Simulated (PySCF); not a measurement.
Geometry (Å), atoms numbered from 1 in this order:
```xyz
14

C    -3.189   -0.195    0.215
C    -1.977    0.661    0.409
C    -0.726    0.236    0.339
C     0.472   -0.190    0.268
C     1.723   -0.614    0.198
C     2.934    0.243    0.392
H    -2.917   -1.237    0.002
H    -3.806    0.184   -0.617
H    -3.827   -0.177    1.114
H    -2.148    1.724    0.627
H     1.894   -1.676   -0.020
H     3.575    0.223   -0.505
H     2.661    1.285    0.602
H     3.549   -0.133    1.228
```

Geometry: PBE0-D3(BJ)/def2-SVP; GIAO shifts from PySCF 2.14, gas phase, non-relativistic, averaged over equivalent atoms.

At PBE0/6-311+G(2d,p) (210 basis functions, 32 s wall time on 1 thread of an Arm Neoverse N1, shared host):
```csv
atoms,δ (ppm)
C3/C4,174.0
C2/C5,108.7
C1/C6,20.8
H10/H11,5.64
H7/H8/H9/H12/H13/H14,1.93
```

δ = σ(ref) − σ, references computed at the same level: $^{13}$C (σref 186.44) and $^{1}$H (σref 31.51) against TMS.

Predict the values at PBE0/def2-TZVP on the same geometry.

## Answers


```
               atoms  δ at PBE0/def2-TZVP  change
               C3/C4                174.7    +0.7
               C2/C5                109.7    +1.0
               C1/C6                 21.4    +0.6
             H10/H11                 5.65   +0.01
H7/H8/H9/H12/H13/H14                 1.92   -0.01
```

Shifts are taken against calculated references (same method and geometry level): $^{13}$C (σref 186.65), $^{1}$H (σref 31.48) against TMS.

The largest change is at C2/C5 (terminal carbon of a cumulated C=C=C unit). Cost: 234 basis functions, 39 s wall time on 1 thread of an Arm Neoverse N1, shared host. The order of the carbon signals is the same at both levels.
